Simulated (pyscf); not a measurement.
# Substitution at C: `[CH3]` [doublet] + `[CH3][SH]` → `[CH3][CH2][SH]` + `[H]` [doublet]

Gas phase, doublet surface, charge 0. Bonds broken: C3–H7. Bonds formed: C1–C3. PySCF, gas phase, ωB97X-D3(BJ)/def2-SVP geometries.

Transition state (Å):

```xyz
10

C      0.6905    -0.9779     0.0470
S     -0.2909     1.6884     0.0242
C     -0.0260     0.2926     1.1659
H     -0.0539    -1.1865    -0.7336
H      1.6224    -0.5667    -0.3645
H      0.8784    -1.8597     0.6740
H     -0.5416     1.1160     2.1230
H     -0.8703    -0.3740     1.4086
H      0.8802     0.2737     1.7941
H      0.1680     1.1274    -1.1145
```

One imaginary mode, 1505i cm⁻¹; descent along it reached the two sides named.

```
bond   change  reactant side (Å)  saddle  product side
-----  ------  -----------------  ------  ------------
C3–H7  breaks              1.099   1.364           3.6
C1–C3   forms                3.8   1.838         1.523
```

Electronic energies relative to the separated reactants (kJ/mol):

| level | barrier | reaction energy | reverse barrier |
|---|---|---|---|
| ωB97X-D3(BJ)/def2-TZVP | 219.0 | +43.0 | 176.0 |
| PBE/def2-TZVP | 182.2 | +43.0 | 139.3 |
| r²SCAN/def2-TZVP | 202.6 | +63.5 | 139.0 |
| B3LYP-D3(BJ)/def2-TZVP | 210.6 | +60.6 | 150.0 |
| PBE0-D3(BJ)/def2-TZVP | 199.5 | +42.3 | 157.1 |
| M06-2X/def2-TZVP | 213.7 | +44.7 | 168.9 |
| ωB97M-D3(BJ)/def2-TZVP | 217.7 | +48.0 | 169.6 |
| HF/def2-TZVP | 318.6 | +74.3 | 244.3 |

With ωB97M-D3(BJ)/def2-TZVP energies and thermal terms (ideal gas, 1 atm, RRHO with modes under 100 cm⁻¹ raised to 100, one conformer, R ln 2 for chiral ones without a mode under 150 cm⁻¹), in kJ/mol:

| T (K) | ΔH‡ | ΔG‡ | ΔH | ΔG |
|---|---|---|---|---|
| 298 | 212.8 | 258.7 | +44.9 | +58.1 |
| 600 | 212.9 | 305.4 | +46.7 | +71.1 |
| 900 | 215.6 | 351.2 | +50.6 | +82.5 |
| 1200 | 219.1 | 395.9 | +55.1 | +92.4 |

This saddle turned up in a search for another step; its sides and bond changes are read from the two ends of the descent. The same reactants have a lower exit, to CH₃–S–CH₃ + H• (barrier +109.2 kJ/mol at ωB97M-D3(BJ)/def2-TZVP, against +217.7 kJ/mol here). One saddle was located; it need not be the lowest between these sides. The angle at the attacked C is 173°.
